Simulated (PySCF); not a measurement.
Assigning NMR signals

Molfile (atoms numbered from 1):
```
C4H3NO2
     RDKit          3D

 10 10  0  0  0  0  0  0  0  0999 V2000
    2.3352    0.5143    0.0532 O   0  0  0  0  0  0  0  0  0  0  0  0
    1.1597    0.2645    0.0400 C   0  0  0  0  0  0  0  0  0  0  0  0
    0.0036    1.2208    0.0742 C   0  0  0  0  0  0  0  0  0  0  0  0
   -1.1350    0.5210    0.0432 C   0  0  0  0  0  0  0  0  0  0  0  0
   -0.8029   -0.9412   -0.0129 C   0  0  0  0  0  0  0  0  0  0  0  0
   -1.5575   -1.8759   -0.0516 O   0  0  0  0  0  0  0  0  0  0  0  0
    0.5850   -0.9991   -0.0111 N   0  0  0  0  0  0  0  0  0  0  0  0
    0.1507    2.2993    0.1170 H   0  0  0  0  0  0  0  0  0  0  0  0
   -2.1651    0.8756    0.0543 H   0  0  0  0  0  0  0  0  0  0  0  0
    1.1158   -1.8607   -0.0432 H   0  0  0  0  0  0  0  0  0  0  0  0
  1  2  2  0
  2  3  1  0
  3  4  2  0
  4  5  1  0
  5  6  2  0
  5  7  1  0
  7  2  1  0
  3  8  1  0
  4  9  1  0
  7 10  1  0
M  END
```

Calculated, not measured (PySCF): geometry from PBE0-D3(BJ)/def2-SVP, B3LYP/pcJ-1 coupling constants (spin–dipole term only in couplings to heteroatoms), shieldings: GIAO B3LYP/pcSseg-2. Rapidly exchanging positions averaged, isolated molecule, one computed conformer, non-relativistic Hamiltonian.

Scale: 13C (σ = 179.19 ppm) and 1H (σ = 31.39 ppm) against TMS (reference shieldings calculated alike).

**Question.** Assign these signals to the numbered atoms. 13C{1H} NMR (computed): δ 178.9 (C), 146.0 (CH).

**Answer.** 
| δ (ppm) | atoms | environment | reason |
| --- | --- | --- | --- |
| 178.9 | C2/C5 | amide carbonyl carbon | lone-pair donation from the attached heteroatom keeps it upfield of a ketone carbonyl |
| 146.0 | C3/C4 | β carbon of a C=C–C=O unit | conjugation with the carbonyl draws π density from the β position |

**Question.** Assign these signals to the numbered atoms. 1H NMR (400 MHz, computed): δ 6.61 (d, J = 1.4 Hz, 2H), 6.29 (br, 1H).

**Answer.** 
6.61 → H8/H9, hydrogen on a β carbon of a C=C–C=O unit: attached to an sp2 carbon and in the plane of the double bond
6.29 → H10, hydrogen on an amide-type nitrogen: exchangeable, gas-phase position

Exchangeable OH/NH protons stand at their gas-phase positions; hydrogen bonding in a real sample shifts them, mostly to higher δ. Multiplet labels drop couplings under 1 Hz and merge nearly equal ones. Shifts are as computed. Against solution values, carbons near 30 ppm lie about +3 ppm off and those near 130 ppm about +8 ppm. Of 1211 compounds with measured shifts, 218 miss one by over three times the rms of a fit or turn the order of signals round; such compounds aren't used in these exercises. The C=O carbon of an acid or of an amide with N–H lies up to 10 ppm further downfield in solution, through hydrogen bonding that the calculation lacks.

Wall times with 10 atoms in the input: B3LYP/pcJ-1 indirect spin-spin coupling, 24 s; B3LYP/pcSseg-2 NMR shielding, 35 s. They ran on one thread (processor not recorded). Each time covers all that its run computed.
